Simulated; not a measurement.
Compare A (`CC(C)C=O`) with its isomer B (`OCC1CC1`).

Calculated with an electronic-structure code (gas phase, PBE0-D4/def2-TZVP geometries, no zero-point term in ΔE). CCSD(T)/CBS is the MP2 limit (def2-TZVPP, def2-QZVPP) plus CCSD(T) − MP2 in def2-TZVPP, frozen cores. DFT in def2-TZVPP. B3LYP here is the variant with VWN-RPA as its local correlation; programs differ in this. Each species was taken in one conformer, which may not be the lowest.

Question: Which isomer does CCSD(T)/CBS put lower? Give the gap. (Estimate.)

Answer: Computed: A, by 19.1 kcal/mol.

Question: Give E(B) − E(A) in kcal/mol with MP2/def2-TZVPP, B3LYP, HF/def2-TZVPP, B2PLYP, B3LYP-D4, CCSD(T)/def2-TZVPP, r2SCAN-D4. (Best estimate.)

Answer: Computed: MP2/def2-TZVPP 18.0, B3LYP 21.2, HF/def2-TZVPP 22.8, B2PLYP 20.9, B3LYP-D4 21.5, CCSD(T)/def2-TZVPP 19.8, r2SCAN-D4 18.9. None reverses the order clearly.

Largest T1 diagnostic: 0.012.

From PBE to PBE0 (25 % exact exchange), in def2-TZVPP and without D4, E(B) − E(A) moves by −1.9 kcal/mol. In def2-TZVPP, CCSD(T) changes the Hartree–Fock value by −3.0 kcal/mol (the triples alone add +0.4 kcal/mol) and MP2 changes it by −4.8 kcal/mol.

Wall-clock times of runs on species here (13 atoms): PBE0-D4/def2-TZVPP single point (2 runs), 2.1 to 2.9 s each; CCSD(T)/def2-TZVPP single point (2 runs), 1.7 to 3.4 min each. They ran on 4 threads of Arm Neoverse V1 or Intel Xeon Platinum 8375C. The hosts were shared, so the times are rough. The program was a development build.
